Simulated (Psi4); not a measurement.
# [SiH3]− (SMILES [SiH3-]): TPSS/cc-pVQZ (sweep point 3)

Aim: the vertical electron affinity of [SiH3]− at TPSS/cc-pVQZ (sweep point 3), from 2 runs. 

Program for the calculation: Psi4 1.11.

## (1) The structure to begin with

[SiH3]−: 4 atoms, total charge -1, spin state singlet. As SMILES, `[SiH3-]`. The shape is that of a PBE0-D4/def2-TZVPD optimisation.

Bond lengths: Si1–H2 1.546 Å, Si1–H3 1.546 Å, Si1–H4 1.546 Å. Angles: H2–Si1–H3 94.1°, H2–Si1–H4 94.1°, H3–Si1–H4 94.1°.

## (2) The energy at TPSS/cc-pVQZ (sweep point 3)

Contents of calc.in:

```
memory 1.6 GB

molecule molecule1 {
  -1 1
  Si     0.539700    -0.050700    -0.300900
  H      0.426600     0.622300     1.085900
  H     -0.298500    -1.283700     0.106800
  H     -0.667800     0.712200    -0.891800
  symmetry c1
}

set basis cc-pVQZ
set puream true
set scf_type pk
set dft_radial_points 99
set dft_spherical_points 590

E, wfn = energy("tpss", return_wfn=True)
```

The run is started by

```sh
$ psi4 calc.in calc.out -n 1
```

calc.out:

```text
[...]
  Running in c1 symmetry.
[...]
  Nuclear repulsion =   15.080983681715599
[...]
  Multiplicity = 1
[...]
  Nalpha       = 9
  Nbeta        = 9
[...]
    Number of basis functions: 149
[...]
   @RKS iter   1:  -291.16920598517464   -2.67621e-01   2.80385e-03 ADIIS/DIIS
[...]
   @RKS iter   7:  -291.31873833305707   -4.14508e-08   1.54224e-07 DIIS
[...]
    Orbital Energies [Eh]
    ---------------------
    Doubly Occupied:
       1A    -65.443702     2A     -4.857897     3A     -3.234204
       4A     -3.234204     5A     -3.230820     6A     -0.236833
       7A     -0.065730     8A     -0.065718     9A      0.039533
[...]
  @RKS Final Energy:  -291.31873833305707
   => Energetics <=
    Nuclear Repulsion Energy =             15.0809836817155993
    One-Electron Energy =                -437.0392631567676744
    Two-Electron Energy =                 152.7999514814812301
    DFT Exchange-Correlation Energy =     -22.1604103394862655
    Empirical Dispersion Energy =           0.0000000000000000
    VV10 Nonlocal Energy =                  0.0000000000000000
    Total Energy =                       -291.3187383330570697
[...]
 Multipole Moments:
 ------------------------------------------------------------------------------------
     Multipole            Electronic (a.u.)      Nuclear  (a.u.)        Total (a.u.)
 ------------------------------------------------------------------------------------
 L = 1.  Multiply by 2.5417464519 to convert [e a0] to [Debye]
 Dipole X            :          1.7928557           -1.8248965           -0.0320408
 Dipole Y            :         -0.1685152            0.1715173            0.0030021
 Dipole Z            :         -0.9994326            1.0174382            0.0180056
 Magnitude           :                                                    0.0368758
[...]
```

Wall time 34 s (1 thread of AMD EPYC 9R14 (Zen 4), shared host); peak memory 1.5 GiB.

## (3) Doublet [SiH3]2−, same level

Contents of job.inp:

```
memory 1.6 GB

molecule molecule1 {
  -2 2
  Si     0.539700    -0.050700    -0.300900
  H      0.426600     0.622300     1.085900
  H     -0.298500    -1.283700     0.106800
  H     -0.667800     0.712200    -0.891800
  symmetry c1
}

set {
  basis                cc-pVQZ
  reference            uks
  puream               true
  scf_type             pk
  dft_radial_points    99
  dft_spherical_points 590
  maxiter              150
}

e_tot, wfn = energy("tpss", return_wfn=True)
```

The run is started by

```sh
$ psi4 job.inp job.out -n 1
```

job.out:

```text
[...]
  Running in c1 symmetry.
[...]
  Nuclear repulsion =   15.080983681715599
[...]
  Multiplicity = 2
[...]
  Nalpha       = 10
  Nbeta        = 9
[...]
    Number of basis functions: 149
[...]
   @UKS iter   1:  -290.68184241258194    2.19743e-01   3.88408e-03 DIIS/ADIIS
[...]
   @UKS iter  12:  -291.05410137428424   -5.73646e-07   7.61247e-07 DIIS
[...]
   @S^2 Observed:                7.520918648E-01
[...]
    Orbital Energies [Eh]
    ---------------------
    Alpha Occupied:
       1A    -65.276921     2A     -4.688011     3A     -3.064473
       4A     -3.064048     5A     -3.061702     6A     -0.060412
       7A      0.106189     8A      0.109113     9A      0.209662
      10A      0.330903
    Alpha Virtual:
      11A      0.350532    12A      0.369340    13A      0.425236
      14A      0.435044    15A      0.436129    16A      0.504056
      17A      0.507030    18A      0.512457    19A      0.538618
      20A      0.543359    21A      0.583051    22A      0.690313
      23A      0.732462    24A      0.733282    25A      0.900091
[...]
  @UKS Final Energy:  -291.05410137428424
   => Energetics <=
    Nuclear Repulsion Energy =             15.0809836817155993
    One-Electron Energy =                -439.8562126569512998
    Two-Electron Energy =                 156.0101731834676286
    DFT Exchange-Correlation Energy =     -22.2890455825161808
    Empirical Dispersion Energy =           0.0000000000000000
    VV10 Nonlocal Energy =                  0.0000000000000000
    Total Energy =                       -291.0541013742842438
[...]
 Multipole Moments:
 ------------------------------------------------------------------------------------
     Multipole            Electronic (a.u.)      Nuclear  (a.u.)        Total (a.u.)
 ------------------------------------------------------------------------------------
 L = 1.  Multiply by 2.5417464519 to convert [e a0] to [Debye]
 Dipole X            :          0.8616595           -1.8248965           -0.9632370
 Dipole Y            :         -0.3727279            0.1715173           -0.2012106
 Dipole Z            :         -1.0633223            1.0174382           -0.0458842
 Magnitude           :                                                    0.9850973
[...]
```

It took 77 s on 1 thread of AMD EPYC 9R14 (Zen 4), shared host; peak memory 1.5 GiB.

## (4) Outcome

Level: TPSS/cc-pVQZ (sweep point 3).

| quantity | value |
| --- | --- |
| singlet [SiH3]−: total energy | -291.31874 Eh |
| singlet [SiH3]−: HOMO energy | 1.08 eV |
| singlet [SiH3]−: LUMO energy | 5.52 eV |
| singlet [SiH3]−: HOMO–LUMO gap (to an unbound level, set by the basis) | 4.45 eV |
| doublet [SiH3]2−: total energy | -291.05410 Eh |
| doublet [SiH3]2−: HOMO energy (highest over α and β) | 9.00 eV |
| doublet [SiH3]2−: LUMO energy (lowest over α and β) | 9.54 eV |
| doublet [SiH3]2−: ⟨S²⟩ | 0.752 |
| vertical electron affinity (to the doublet dianion) | -7.201 eV |

What this shows: The dianion lies 7.20 eV (166 kcal/mol) above the anion: the electron isn't bound at this level, and such a value depends on the basis. Without diffuse functions anions come out too high. The HOMO (singlet [SiH3]−) lies at positive energy, 1.08 eV, as semi-local functionals often give for anions; only total energies tell whether the electron is bound. 
